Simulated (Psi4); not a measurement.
# SiH2 (SMILES [H][Si][H]): FNO-QCISD(T)/aug-cc-pVDZ (occ tolerance 1e-06), part 2 of 2

Psi4 1.11. Earlier steps stand in the parts before.

### 3 The distorted shape

File h2si.xyz:

```xyz
3
H2Si
Si    -1.652312     0.009615    -2.145381
H      1.110230    -0.020010     0.337410
H     -2.772982     0.045945    -1.171391
```

File job.py:

```python
import psi4

psi4.set_memory(1600000000)
psi4.set_num_threads(1)
psi4.core.set_output_file('psi4.out', False)

with open('h2si.xyz') as f:
    atoms = ''.join(f.readlines()[2:])
mol = psi4.geometry('0 1\n' + atoms + 'symmetry c1')

psi4.set_options({
    'reference': 'rhf',
    'scf_type': 'pk',
    'freeze_core': True,
    'occ_tolerance': 1e-06,
})

result = psi4.energy('fno-qcisd(t)/aug-cc-pVDZ')
print(f'fno-qcisd(t)/aug-cc-pVDZ energy: {result:.10f} Eh')
```

Launch:

```sh
$ python job.py
```

psi4.out:

```text
=> Loading Basis Set <=

    Name: AUG-CC-PVDZ
    Role: ORBITAL
    Keyword: BASIS

         ---------------------------------------------------------
                                   SCF
                              RHF Reference
                        1 Threads,   1525 MiB Core
         ---------------------------------------------------------

  ==> Geometry <==

    Molecular point group: c1
    Full point group: Cs

    Geometry (in Angstrom), charge = 0, multiplicity = 1:

       Center              X                  Y                   Z               Mass
    ------------   -----------------  -----------------  -----------------  -----------------
         SI           0.055153027149    -0.116165164909     0.000000000000    27.976926534650
         H           -2.707379886093     2.366812683426     0.000000000000     1.007825032230
         H            1.176348070675     0.857898135023    -0.000000000000     1.007825032230

  Running in c1 symmetry.

  Rotational constants: A =      8.03374  B =      1.24562  C =      1.07841 [cm^-1]
  Rotational constants: A = 240845.38078  B =  37342.68404  C =  32329.97419 [MHz]
  Nuclear repulsion =    7.109673655131661

  Charge       = 0
  Multiplicity = 1
  Electrons    = 16
  Nalpha       = 8
  Nbeta        = 8

  ==> Algorithm <==

  SCF Algorithm Type is PK.
  DIIS enabled.
  MOM disabled.
  Fractional occupation disabled.
  Guess Type is SAD.
  Energy threshold   = 1.00e-08
  Density threshold  = 1.00e-08
  Integral threshold = 1.00e-12

  ==> Primary Basis <==

  Basis Set: AUG-CC-PVDZ
    Blend: AUG-CC-PVDZ
    Number of shells: 21
    Number of basis functions: 45
    Number of Cartesian functions: 47
    Spherical Harmonics?: true
    Max angular momentum: 2

  ==> Integral Setup <==

  Using in-core PK algorithm.
   Calculation information:
      Number of atoms:                   3
      Number of AO shells:              21
      Number of primitives:             67
      Number of atomic orbitals:        47
      Number of basis functions:        45

      Integral cutoff                 1.00e-12
      Number of threads:                 1

  Performing in-core PK
  Using 1072260 doubles for integral storage.
  We computed 26749 shell quartets total.
  Whereas there are 26796 unique shell quartets.

  ==> DiskJK: Disk-Based J/K Matrices <==

    J tasked:                  Yes
    K tasked:                  Yes
    wK tasked:                  No
    Memory [MiB]:             1144
    Schwarz Cutoff:          1E-12

  Minimum eigenvalue in the overlap matrix is 2.0297462533E-03.
  Reciprocal condition number of the overlap matrix is 4.6328024683E-04.
    Using symmetric orthogonalization.

  ==> Pre-Iterations <==

  SCF Guess: Superposition of Atomic Densities via on-the-fly atomic UHF (no occupation information).

   -------------------------
    Irrep   Nso     Nmo
   -------------------------
     A         45      45
   -------------------------
    Total      45      45
   -------------------------

  ==> Iterations <==

                        Total Energy        Delta E     RMS |[F,P]|

   @RHF iter SAD:  -289.19813412284373   -2.89198e+02   0.00000e+00
   @RHF iter   1:  -289.81015562355054   -6.12022e-01   2.73236e-03 ADIIS/DIIS
   @RHF iter   2:  -289.82577225659946   -1.56166e-02   1.43243e-03 ADIIS/DIIS
   @RHF iter   3:  -289.83382190897959   -8.04965e-03   4.37946e-04 ADIIS/DIIS
   @RHF iter   4:  -289.83454103969240   -7.19131e-04   9.56917e-05 DIIS
   @RHF iter   5:  -289.83459224631144   -5.12066e-05   2.29501e-05 DIIS
   @RHF iter   6:  -289.83459665922067   -4.41291e-06   7.03711e-06 DIIS
   @RHF iter   7:  -289.83459707997167   -4.20751e-07   1.66503e-06 DIIS
   @RHF iter   8:  -289.83459710360785   -2.36362e-08   3.44632e-07 DIIS
   @RHF iter   9:  -289.83459710449864   -8.90793e-10   6.04260e-08 DIIS
   @RHF iter  10:  -289.83459710452371   -2.50679e-11   6.85280e-09 DIIS
  Energy and wave function converged.

  ==> Post-Iterations <==

    Orbital Energies [Eh]
    ---------------------

    Doubly Occupied:

       1A    -68.924876     2A     -6.261770     3A     -4.362983
       4A     -4.361557     5A     -4.360429     6A     -0.708944
       7A     -0.445247     8A     -0.251738

    Virtual:

       9A     -0.055585    10A     -0.053252    11A      0.034811
      12A      0.055603    13A      0.070432    14A      0.077846
      15A      0.117954    16A      0.130966    17A      0.161181
      18A      0.180307    19A      0.186432    20A      0.187804
      21A      0.216392    22A      0.324309    23A      0.334538
      24A      0.377242    25A      0.377490    26A      0.420743
      27A      0.423251    28A      0.467411    29A      0.496354
      30A      0.552306    31A      0.573891    32A      0.638651
      33A      0.645329    34A      0.648772    35A      0.656164
      36A      0.686894    37A      0.883539    38A      0.924168
      39A      1.168494    40A      1.865188    41A      1.871560
      42A      1.892510    43A      1.904555    44A      1.963433
      45A      2.128473

    Final Occupation by Irrep:
              A
    DOCC [     8 ]
    NA   [     8 ]
    NB   [     8 ]

  @RHF Final Energy:  -289.83459710452371

   => Energetics <=

    Nuclear Repulsion Energy =              7.1096736551316608
    One-Electron Energy =                -414.5334539085061465
    Two-Electron Energy =                 117.5891831488508075
    Total Energy =                       -289.8345971045237093

Computation Completed

Properties will be evaluated at   0.000000,   0.000000,   0.000000 [a0]

Properties computed using the SCF density matrix

 Multipole Moments:

 ------------------------------------------------------------------------------------
     Multipole            Electronic (a.u.)      Nuclear  (a.u.)        Total (a.u.)
 ------------------------------------------------------------------------------------

 L = 1.  Multiply by 2.5417464519 to convert [e a0] to [Debye]
 Dipole X            :          3.6784773           -1.4340932            2.2443841
 Dipole Y            :         -4.7736383            3.0205354           -1.7531028
 Dipole Z            :         -0.0000000           -0.0000000           -0.0000000
 Magnitude           :                                                    2.8479167

 ------------------------------------------------------------------------------------

	total time  =          1 seconds =       0.02 minutes
 MINTS: Wrapper to libmints.

   Calculation information:
      Number of threads:                 1
      Number of atoms:                   3
      Number of AO shells:              21
      Number of SO shells:              21
      Number of primitives:             67
      Number of atomic orbitals:        47
      Number of basis functions:        45

      Number of irreps:                  1
      Integral cutoff                 1.00e-12
      Number of functions per irrep: [  45 ]

 OEINTS: Overlap, kinetic, potential, dipole, and quadrupole integrals
         stored in file 35.

      Computing two-electron integrals...done
      Computed 252543 non-zero two-electron integrals.
        Stored in file 33.

        *******************************************************
        *                                                     *
        *               Frozen Natural Orbitals               *
        *                                                     *
        *******************************************************

        ==> Transform (OV|OV) integrals <==

	Presorting SO-basis two-electron integrals.
	Sorting File: SO Ints (nn|nn) nbuckets = 1
	Constructing frozen core operators
	Starting first half-transformation.
	Sorting half-transformed integrals.
	First half integral transformation complete.
	Starting second half-transformation.
	Two-electron integral transformation complete.

        ==> Build MP2 amplitudes, OPDM, and NOs <==

        OS MP2 correlation energy:            -0.106831978502
        SS MP2 correlation energy:            -0.008602200472
        MP2 correlation energy:               -0.115434178974
      * MP2 total energy:                   -289.950031283498

        Cutoff for significant NO occupancy: 1.000e-06

        No. virtuals per irrep (original):  [  37 ]
        No. virtuals per irrep (truncated): [  36 ]

        Retaining 36 of 37 virtual orbitals.

	total time  =          0 seconds =       0.00 minutes

        ==> Transform all two-electron integrals <==

	Presorting SO-basis two-electron integrals.
	Sorting File: SO Ints (nn|nn) nbuckets = 1
	Constructing frozen core operators
	Starting first half-transformation.
	Sorting half-transformed integrals.
	First half integral transformation complete.
	Starting second half-transformation.
	Two-electron integral transformation complete.

	total time  =          0 seconds =       0.00 minutes

        **********************************************************
        *                                                        *
        *                   CCSD Integral Sort                   *
        *                                                        *
        **********************************************************

        CC integral sort will use                     20.30 mb

        Number of (ab|cd) temporary files:                2
        Number of (ab|ci) temporary files:                3
        Starting temporary file number:                 270

        Initial sort........done.

        Sort (IJ|KL)........done.
        Sort (IJ|KA) 1/2....done.
        Sort (IJ|KA) 2/2....done.
        Sort (IA|JB)........done.
        Sort (IJ|AB)........done.
        Sort (IA|BC) 1/3....done.
        Sort (IA|BC) 2/3....done.
        Sort (IA|BC) 3/3....done.
        Sort (AB|CD) 1/2....done.
        Sort (AB|CD) 2/2....done.

	total time  =          0 seconds =       0.00 minutes

        *****************************************************
        *                                                   *
        *                       QCISD                       *
        *                                                   *
        *****************************************************

  ==> Input parameters <==

        Freeze core orbitals?                 yes
        Use frozen natural orbitals?          yes
        r_convergence:                  1.000e-07
        e_convergence:                  1.000e-06
        Number of DIIS vectors:                 8
        Number of frozen core orbitals:         5
        Number of active occupied orbitals:     3
        Number of active virtual orbitals:     36
        Number of frozen virtual orbitals:      1

  ==> Memory <==

        available memory =                           1525.88 mb
        minimum memory requirements for QCISD =         0.29 mb
        (T) algorithm:                                  0.19 mb (low-memory)
        memory requirements for QCISD(T) =              0.19 mb

  ==> Define tiling <==

        v(ab,cd) diagrams will be evaluated in   1 blocks.
        v(ab,ci) diagrams will be evaluated in   1 blocks over ov2.
        v(ab,ci) diagrams will be evaluated in   1 blocks over ov.

  Allocate cpu memory (     3.67 mb).....done.
  Initialize cpu memory..................done.

  ==> MP4(SDQ) <==

        1st-order doubles amplitudes...............done.
        MP2 energy.................................done.
        MP3 energy.................................done.
        2nd-order singles and doubles amplitudes...done.
        MP4(SD)....................................done.
        MP4(Q).....................................done.

  Begin singles and doubles quadratic ci iterations

   Iter  DIIS          Energy       d(Energy)          |d(T)|     time
      0   0 1   -0.1614536874   -0.1614536874    0.1052558770        0
      1   1 1   -0.1677227286   -0.0062690412    0.0829432164        1
      2   2 1   -0.1757813252   -0.0080585966    0.0597674940        0
      3   3 1   -0.1838082200   -0.0080268948    0.0413376266        0
      4   4 1   -0.1817128793    0.0020953407    0.0069585668        0
      5   5 1   -0.1823819847   -0.0006691054    0.0062005938        0
      6   6 1   -0.1829247805   -0.0005427959    0.0022128003        0
      7   7 1   -0.1827221312    0.0002026493    0.0014862107        0
      8   8 1   -0.1827399450   -0.0000178138    0.0004118012        0
      9   8 2   -0.1827056007    0.0000343444    0.0002301374        0
     10   8 3   -0.1827055792    0.0000000215    0.0000316560        0
     11   8 4   -0.1827053350    0.0000002442    0.0000114402        0
     12   8 5   -0.1827051727    0.0000001623    0.0000046011        0
     13   8 6   -0.1827052766   -0.0000001039    0.0000016074        0
     14   8 7   -0.1827053176   -0.0000000410    0.0000005469        0
     15   8 8   -0.1827053105    0.0000000071    0.0000002189        0
     16   8 1   -0.1827053136   -0.0000000031    0.0000001153        0
     17   8 2   -0.1827053111    0.0000000025    0.0000000539        0

  QCISD iterations converged!

        T1 diagnostic:                         0.141190837521
        D1 diagnostic:                         0.343868590278

        OS MP2 FNO correction:                -0.000001013295
        SS MP2 FNO correction:                -0.000000132036
        MP2 FNO correction:                   -0.000001145331

        OS MP2 correlation energy:            -0.106831978502
        SS MP2 correlation energy:            -0.008602200472
        MP2 correlation energy:               -0.115434178974
      * MP2 total energy:                   -289.950031283498

        OS MP2.5 correlation energy:          -0.123453831468
        SS MP2.5 correlation energy:          -0.009042941194
        MP2.5 correlation energy:             -0.132496772662
      * MP2.5 total energy:                 -289.967093877186

        OS MP3 correlation energy:            -0.140075684434
        SS MP3 correlation energy:            -0.009483681917
        MP3 correlation energy:               -0.149559366351
      * MP3 total energy:                   -289.984156470874

        OS MP4(SDQ) correlation energy:       -0.157867762897
        SS MP4(SDQ) correlation energy:       -0.003399061986
        MP4(SDQ) correlation energy:          -0.167906273227
      * MP4(SDQ) total energy:              -290.002503377751

        OS QCISD correlation energy:          -0.171692700162
        SS QCISD correlation energy:          -0.011013756293
        QCISD correlation energy:             -0.182706456455
      * QCISD total energy:                 -290.017303560978

  Total time for QCISD iterations:       0.05 s (user)
                                         0.06 s (system)
                                            1 s (total)

  Time per iteration:                    0.00 s (user)
                                         0.00 s (system)
                                         0.06 s (total)

	total time  =          1 seconds =       0.02 minutes

        ==> Resort (ov|vv) integrals for low-memory (T) computation <==

        *******************************************************
        *                                                     *
        *                     QCISD(T)                        *
        *                                                     *
        *******************************************************

        Using low-memory algorithm.

        num_threads:                      1
        available memory:        1525.88 mb
        memory requirements:        0.19 mb

        Number of abc combinations: 8436

        Computing (T) correction...

        % complete  total time
              10.0         0 s
              20.0         0 s
              30.0         0 s
              40.0         0 s
              50.0         0 s
              60.0         0 s
              70.0         0 s
              80.0         0 s
              90.0         0 s

        (T) energy                             -0.013002043572

        QCISD(T) correlation energy            -0.195708500026
      * QCISD(T) total energy                -290.030305604550

	total time  =          0 seconds =       0.00 minutes
```

On the terminal:

```text
fno-qcisd(t)/aug-cc-pVDZ energy: -290.0303056045 Eh
```

Run time: 2.8 s. Hardware: 1 thread of AMD EPYC 9B45 (Zen 5), shared host; peak memory 0.27 GiB.

### 4 Results

What follows sums up all 2 parts.

Level: FNO-QCISD(T)/aug-cc-pVDZ (occ tolerance 1e-06), 5 core orbitals frozen.

| quantity | value |
| --- | --- |
| first shape: total energy | -290.14181 Eh |
| first shape: HOMO energy (Hartree–Fock orbitals) | -8.99 eV |
| first shape: LUMO energy (Hartree–Fock orbitals) | -0.08 eV |
| first shape: HOMO–LUMO gap (Hartree–Fock orbitals) | 8.91 eV |
| first shape: correlation energy (5 core orbitals frozen) | -123.7 mEh |
| first shape: T1 diagnostic | 0.014 |
| distorted shape: total energy | -290.03031 Eh |
| distorted shape: HOMO energy (Hartree–Fock orbitals) | -6.85 eV |
| distorted shape: LUMO energy (Hartree–Fock orbitals) | -1.51 eV |
| distorted shape: HOMO–LUMO gap (Hartree–Fock orbitals) | 5.34 eV |
| distorted shape: correlation energy (5 core orbitals frozen) | -195.7 mEh |
| distorted shape: T1 diagnostic | 0.141 |
| energy change with the Si1–H2 bond stretched from 1.486 to 3.714 Å | 3.034 eV |

**Reading.** One bond (distorted shape) is far stretched, which a spin-restricted single reference describes badly; perturbation theory on it can break down and give far too much correlation. With the Si1–H2 bond stretched from 1.486 to 3.714 Å the energy rises by 3.03 eV (70 kcal/mol). The first shape isn't relaxed at this level, so the change isn't measured from a minimum. A restricted reference can't describe the breaking bond well at this length. The T1 diagnostic (distorted shape) of 0.141 is above the customary mark for such species, so a single reference may not serve.
